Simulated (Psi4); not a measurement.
**UHSE06/cc-pVTZ run of BF2 (SMILES F[B]F)**

Aim: the energy change on altering one bond length of BF2 at UHSE06/cc-pVTZ, from 2 runs. 

The calculation is run with Psi4 1.11.

## Step 1: The structure to begin with

BF2 has 3 atoms, charge 0, and is taken as a doublet. As SMILES, `F[B]F`. Geometry: relaxed at PBE0-D4/def2-TZVP.

Bond lengths: F1–B2 1.306 Å, B2–F3 1.306 Å. Angles: F1–B2–F3 121.1°.

## Step 2: Energy and forces at UHSE06/cc-pVTZ

calc.inp

```
memory 1600 mb

molecule {
  0 2
  F      0.513100    -1.044300     0.160000
  B      0.279000     0.240500     0.181300
  F     -0.802900     0.738900    -0.354600
  symmetry c1
  no_reorient
  no_com
}

set globals {
  reference uks
  puream true
  e_convergence 1e-09
  d_convergence 1e-08
  scf_type pk
  dft_radial_points 99
  dft_spherical_points 590
  maxiter 200
}

e, wfn = gradient("hse06/cc-pVTZ", return_wfn=True)
oeprop(wfn, "MAYER_INDICES", "LOWDIN_CHARGES", "MULLIKEN_CHARGES")
```

Launch:

```sh
$ psi4 -n 1 calc.inp calc.out
```

calc.out:

```text
Psi4 1.11 release

gradient() will perform analytic gradient computation.

   => Loading Basis Set <=

    Name: CC-PVTZ
    Role: ORBITAL
    Keyword: BASIS

         ---------------------------------------------------------
                                   SCF
                              UKS Reference
                        1 Threads,   1525 MiB Core
         ---------------------------------------------------------

  ==> Geometry <==

    Molecular point group: c1
    Full point group: C1

    Geometry (in Angstrom), charge = 0, multiplicity = 2:

       Center              X                  Y                   Z               Mass
    ------------   -----------------  -----------------  -----------------  -----------------
         F            0.513100000000    -1.044300000000     0.160000000000    18.998403162730
         B            0.279000000000     0.240500000000     0.181300000000    11.009305360000
         F           -0.802900000000     0.738900000000    -0.354600000000    18.998403162730

  Running in c1 symmetry.

  Rotational constants: A =      4.33401  B =      0.34276  C =      0.31764 [cm^-1]
  Rotational constants: A = 129930.23243  B =  10275.72252  C =   9522.61282 [MHz]
  Nuclear repulsion =   55.302284297814481

  Charge       = 0
  Multiplicity = 2
  Electrons    = 23
  Nalpha       = 12
  Nbeta        = 11

  ==> Algorithm <==

  SCF Algorithm Type is PK.
  DIIS enabled.
  MOM disabled.
  Fractional occupation disabled.
  Guess Type is SAD.
  Energy threshold   = 1.00e-09
  Density threshold  = 1.00e-08
  Integral threshold = 1.00e-12

  ==> Primary Basis <==

  Basis Set: CC-PVTZ
    Blend: CC-PVTZ
    Number of shells: 30
    Number of basis functions: 90
    Number of Cartesian functions: 105
    Spherical Harmonics?: true
    Max angular momentum: 3

  ==> DFT Potential <==

   => LibXC <=

    Version 7.1.2

   => Composite Functional: HSE06 <=

    HSE06 Hyb-GGA Exchange-Correlation Functional

    Deriv               =              1
    GGA                 =           TRUE
    Meta                =          FALSE

    Exchange Hybrid     =           TRUE
    MP2 Hybrid          =          FALSE

   => Exchange Functionals <=

    1.0000   short-range part of the PBE (default w=0 gives PBEh) [omega = 0.1100]
    -0.2500   short-range part of the PBE (default w=0 gives PBEh) [omega = 0.1100]

   => Exact (HF) Exchange <=

    -0.2500            HF,LR [omega = 0.1100]
    0.2500               HF

   => Correlation Functionals <=

    1.0000   Perdew, Burke & Ernzerhof

   => LibXC Density Thresholds  <==

    XC_HYB_GGA_XC_HSE06:  1.00E-15

   => Molecular Quadrature <=

    Radial Scheme          =       TREUTLER
    Pruning Scheme         =           NONE
    Nuclear Scheme         =       TREUTLER

    Blocking Scheme        =         OCTREE
    BS radius alpha        =              1
    Pruning alpha          =              1
    Radial Points          =             99
    Spherical Points       =            590
    Total Points           =         170369
    Total Blocks           =           1312
    Max Points             =            256
    Max Functions          =             90
    Weights Tolerance      =       1.00E-15

  ==> Integral Setup <==

  Using in-core PK algorithm.
   Calculation information:
      Number of atoms:                   3
      Number of AO shells:              30
      Number of primitives:             78
      Number of atomic orbitals:       105
      Number of basis functions:        90

      Integral cutoff                 1.00e-12
      Number of threads:                 1

  Performing in-core PK
  Using 25159680 doubles for integral storage.
  We computed 107420 shell quartets total.
  Whereas there are 108345 unique shell quartets.

  Computing range-separated integrals for PK
  We computed 107420 wK shell quartets total.
  Whereas there are 108345 wK unique shell quartets.

  ==> DiskJK: Disk-Based J/K Matrices <==

    J tasked:                  Yes
    K tasked:                  Yes
    wK tasked:                 Yes
    Omega:               1.100E-01
    Memory [MiB]:              769
    Schwarz Cutoff:          1E-12

  Cached 100.0% of DFT collocation blocks in 0.366 [GiB].

  Minimum eigenvalue in the overlap matrix is 3.2072752846E-03.
  Reciprocal condition number of the overlap matrix is 7.7526235173E-04.
    Using symmetric orthogonalization.

  ==> Pre-Iterations <==

  SCF Guess: Superposition of Atomic Densities via on-the-fly atomic UHF (no occupation information).

   -------------------------
    Irrep   Nso     Nmo
   -------------------------
     A         90      90
   -------------------------
    Total      90      90
   -------------------------

  ==> Iterations <==

                        Total Energy        Delta E     RMS |[F,P]|

   @UKS iter SAD:  -223.97053584705495   -2.23971e+02   0.00000e+00
   @UKS iter   1:  -224.39243605396220   -4.21900e-01   5.25942e-03 DIIS/ADIIS
   @UKS iter   2:  -224.32240618429387    7.00299e-02   7.70477e-03 DIIS/ADIIS
   @UKS iter   3:  -224.45376377357351   -1.31358e-01   5.43632e-04 DIIS/ADIIS
   @UKS iter   4:  -224.45472229179776   -9.58518e-04   4.94088e-05 DIIS
   @UKS iter   5:  -224.45473454307191   -1.22513e-05   6.62605e-06 DIIS
   @UKS iter   6:  -224.45473483168675   -2.88615e-07   2.44642e-06 DIIS
   @UKS iter   7:  -224.45473485935429   -2.76675e-08   6.54181e-07 DIIS
   @UKS iter   8:  -224.45473485821290    1.14139e-09   5.88551e-07 DIIS
   @UKS iter   9:  -224.45473485902059   -8.07688e-10   1.59545e-07 DIIS
   @UKS iter  10:  -224.45473485909224   -7.16511e-11   1.49571e-08 DIIS
   @UKS iter  11:  -224.45473485909372   -1.47793e-12   3.79884e-09 DIIS
  Energy and wave function converged.

  ==> Post-Iterations <==

   Electrons on quadrature grid:
      Nalpha   =   11.9999999751 ; deviation = -2.492e-08
      Nbeta    =   10.9999999818 ; deviation = -1.820e-08
      Ntotal   =   22.9999999569 ; deviation = -4.312e-08

   @Spin Contamination Metric:   1.701515682E-03
   @S^2 Expected:                7.500000000E-01
   @S^2 Observed:                7.517015157E-01
   @S   Expected:                5.000000000E-01
   @S   Observed:                5.000000000E-01

    Orbital Energies [Eh]
    ---------------------

    Alpha Occupied:

       1A    -24.801854     2A    -24.801838     3A     -6.908240
       4A     -1.283102     5A     -1.257382     6A     -0.608622
       7A     -0.566623     8A     -0.519964     9A     -0.517849
      10A     -0.463988    11A     -0.452987    12A     -0.249538

    Alpha Virtual:

      13A     -0.038079    14A      0.093908    15A      0.099750
      16A      0.154107    17A      0.162893    18A      0.321911
      19A      0.347313    20A      0.404248    21A      0.464431
      22A      0.488412    23A      0.499219    24A      0.597267
      25A      0.804469    26A      0.817711    27A      0.827562
      28A      0.860842    29A      0.901013    30A      0.909567
      31A      1.154712    32A      1.183228    33A      1.210486
      34A      1.427249    35A      1.499216    36A      1.541394
      37A      1.560111    38A      1.625124    39A      1.652342
      40A      1.698403    41A      1.742640    42A      1.752667
      43A      1.766382    44A      1.796086    45A      1.897996
      46A      2.119110    47A      2.150772    48A      2.199789
      49A      2.364658    50A      2.457691    51A      2.548283
      52A      2.868731    53A      2.935099    54A      2.938107
      55A      2.959472    56A      2.986502    57A      3.116527
      58A      4.500948    59A      4.726581    60A      4.729346
      61A      4.731966    62A      4.963365    63A      5.489239
      64A      6.494859    65A      6.816790    66A      6.818216
      67A      6.831962    68A      6.848202    69A      6.873264
      70A      6.913473    71A      6.955331    72A      6.962272
      73A      7.005227    74A      7.012924    75A      7.016871
      76A      7.116771    77A      7.250043    78A      7.433503
      79A      8.263481    80A      8.299158    81A      8.342140
      82A      8.394247    83A      8.737734    84A      8.759193
      85A      8.789195    86A      8.826558    87A      8.905329
      88A      8.966621    89A     11.232368    90A     11.409710

    Beta Occupied:

       1A    -24.799248     2A    -24.799231     3A     -6.893831
       4A     -1.276833     5A     -1.251036     6A     -0.601113
       7A     -0.556210     8A     -0.513986     9A     -0.499701
      10A     -0.464076    11A     -0.447042

    Beta Virtual:

      12A     -0.090149    13A      0.004800    14A      0.108166
      15A      0.118440    16A      0.186663    17A      0.215781
      18A      0.340766    19A      0.392232    20A      0.438530
      21A      0.485553    22A      0.502074    23A      0.517164
      24A      0.620591    25A      0.817201    26A      0.820848
      27A      0.838799    28A      0.863833    29A      0.914382
      30A      0.919748    31A      1.164496    32A      1.232728
      33A      1.234463    34A      1.447558    35A      1.532993
      36A      1.566328    37A      1.572817    38A      1.642692
      39A      1.699942    40A      1.753709    41A      1.770484
      42A      1.781455    43A      1.800079    44A      1.844961
      45A      1.947238    46A      2.145778    47A      2.165794
      48A      2.211864    49A      2.372866    50A      2.482365
      51A      2.582349    52A      2.885550    53A      2.948419
      54A      2.951975    55A      2.965641    56A      2.997556
      57A      3.130604    58A      4.508568    59A      4.728823
      60A      4.730592    61A      4.742225    62A      4.974011
      63A      5.497354    64A      6.510136    65A      6.817494
      66A      6.818999    67A      6.834594    68A      6.850621
      69A      6.877979    70A      6.918896    71A      6.956657
      72A      6.967605    73A      7.008860    74A      7.018008
      75A      7.022132    76A      7.120469    77A      7.256982
      78A      7.444145    79A      8.268015    80A      8.302087
      81A      8.347985    82A      8.398093    83A      8.745459
      84A      8.763557    85A      8.792593    86A      8.831400
      87A      8.914075    88A      8.975828    89A     11.235768
      90A     11.415133

    Final Occupation by Irrep:
              A
    DOCC [    11 ]
    SOCC [     1 ]
    NA   [    12 ]
    NB   [    11 ]

  @UKS Final Energy:  -224.45473485909372

   => Energetics <=

    Nuclear Repulsion Energy =             55.3022842978144809
    One-Electron Energy =                -421.2101168785958976
    Two-Electron Energy =                 160.6056095115453388
    DFT Exchange-Correlation Energy =     -19.1525117898576376
    Empirical Dispersion Energy =           0.0000000000000000
    VV10 Nonlocal Energy =                  0.0000000000000000
    Total Energy =                       -224.4547348590937190

  UHF NO Occupations:
  HONO-2 :   10  A 1.9996578
  HONO-1 :   11  A 1.9995529
  HONO-0 :   12  A 1.0000000
  LUNO+0 :   13  A 0.0004471
  LUNO+1 :   14  A 0.0003422
  LUNO+2 :   15  A 0.0000382
  LUNO+3 :   16  A 0.0000112

Computation Completed

Properties will be evaluated at   0.000000,   0.000000,   0.000000 [a0]

Properties computed using the SCF density matrix

 Multipole Moments:

 ------------------------------------------------------------------------------------
     Multipole            Electronic (a.u.)      Nuclear  (a.u.)        Total (a.u.)
 ------------------------------------------------------------------------------------

 L = 1.  Multiply by 2.5417464519 to convert [e a0] to [Debye]
 Dipole X            :          2.3618291           -2.2926157            0.0692134
 Dipole Y            :          2.9857907           -2.9217056            0.0640851
 Dipole Z            :          1.6421053           -1.5966296            0.0454757
 Magnitude           :                                                    0.1047160

 ------------------------------------------------------------------------------------

	total time  =         21 seconds =       0.35 minutes

         ------------------------------------------------------------
                                   SCF GRAD
         ------------------------------------------------------------

  ==> Geometry <==

    Molecular point group: c1
    Full point group: C1

    Geometry (in Angstrom), charge = 0, multiplicity = 2:

       Center              X                  Y                   Z               Mass
    ------------   -----------------  -----------------  -----------------  -----------------
         F            0.513100000000    -1.044300000000     0.160000000000    18.998403162730
         B            0.279000000000     0.240500000000     0.181300000000    11.009305360000
         F           -0.802900000000     0.738900000000    -0.354600000000    18.998403162730

  Nuclear repulsion =   55.302284297814481

  ==> Basis Set <==

  Basis Set: CC-PVTZ
    Blend: CC-PVTZ
    Number of shells: 30
    Number of basis functions: 90
    Number of Cartesian functions: 105
    Spherical Harmonics?: true
    Max angular momentum: 3

  ==> DirectJKGrad: Integral-Direct SCF Gradients <==

    Gradient:                    1
    J tasked:                  Yes
    K tasked:                  Yes
    wK tasked:                 Yes
    Omega:               1.100E-01
    Integrals threads:           1
    Schwarz Cutoff:          1E-12

  ==> DFT Potential <==

   => LibXC <=

    Version 7.1.2

   => Composite Functional: HSE06 <=

    HSE06 Hyb-GGA Exchange-Correlation Functional

    Deriv               =              1
    GGA                 =           TRUE
    Meta                =          FALSE

    Exchange Hybrid     =           TRUE
    MP2 Hybrid          =          FALSE

   => Exchange Functionals <=

    1.0000   short-range part of the PBE (default w=0 gives PBEh) [omega = 0.1100]
    -0.2500   short-range part of the PBE (default w=0 gives PBEh) [omega = 0.1100]

   => Exact (HF) Exchange <=

    -0.2500            HF,LR [omega = 0.1100]
    0.2500               HF

   => Correlation Functionals <=

    1.0000   Perdew, Burke & Ernzerhof

   => LibXC Density Thresholds  <==

    XC_HYB_GGA_XC_HSE06:  1.00E-15

   => Molecular Quadrature <=

    Radial Scheme          =       TREUTLER
    Pruning Scheme         =           NONE
    Nuclear Scheme         =       TREUTLER

    Blocking Scheme        =         OCTREE
    BS radius alpha        =              1
    Pruning alpha          =              1
    Radial Points          =             99
    Spherical Points       =            590
    Total Points           =         170369
    Total Blocks           =           1312
    Max Points             =            256
    Max Functions          =             90
    Weights Tolerance      =       1.00E-15

  -Total Gradient:
     Atom            X                  Y                   Z
    ------   -----------------  -----------------  -----------------
       1        0.000165706142    -0.000202930475     0.000067316095
       2        0.000010772117    -0.000034860547     0.000001849042
       3       -0.000179097401     0.000235365504    -0.000070886057

	total time  =         10 seconds =       0.17 minutes

Properties will be evaluated at   0.000000,   0.000000,   0.000000 [a0]
OEProp: No title given, name of density matrix used for the following properties is 'SCF alpha density'
  Mulliken Charges: (a.u.)
   Center  Symbol    Alpha    Beta     Spin     Total
       1     F     4.58566  4.55648  0.02919 -0.14214
       2     B     2.82865  1.88702  0.94162  0.28433
       3     F     4.58569  4.55650  0.02919 -0.14219

   Total alpha = 12.00000, Total beta = 11.00000, Total charge = -0.00000

  Lowdin Charges: (a.u.)
   Center  Symbol    Alpha    Beta     Spin     Total
       1     F     4.30493  4.25096  0.05397  0.44411
       2     B     3.39010  2.49804  0.89206 -0.88813
       3     F     4.30497  4.25100  0.05397  0.44403

  Total alpha = 12.00000, Total beta = 11.00000, Total charge = -0.00000

  Mayer Bond Indices:

  Total Bond Index:
  Irrep: 1 Size: 3 x 3

                 1                   2                   3

    1     0.00000000000000     1.34211728382099     0.00988215097362
    2     1.34211728382099     0.00000000000000     1.34205027168515
    3     0.00988215097362     1.34205027168515     0.00000000000000

  Alpha Contribution:
  Irrep: 1 Size: 3 x 3

                 1                   2                   3

    1     0.00000000000000     0.63457759746561     0.00840027063917
    2     0.63457759746561     0.00000000000000     0.63454032611637
    3     0.00840027063917     0.63454032611637     0.00000000000000

  Beta Contribution:
  Irrep: 1 Size: 3 x 3

                 1                   2                   3

    1     0.00000000000000     0.70753968635538     0.00148188033445
    2     0.70753968635538     0.00000000000000     0.70750994556877
    3     0.00148188033445     0.70750994556877     0.00000000000000

  Atomic Valences:

 #  #
 Irrep: 1
      1:    1.351999434794611
      2:    2.684167555506143
      3:    1.351932422658765

    Psi4 run time: 0:00:30.43
```

Wall time 32 s (1 thread of Intel Xeon Platinum 8375C at 2.90GHz (Ice Lake), shared host); peak memory 0.79 GiB.

(Continued in part 2 of 2.)
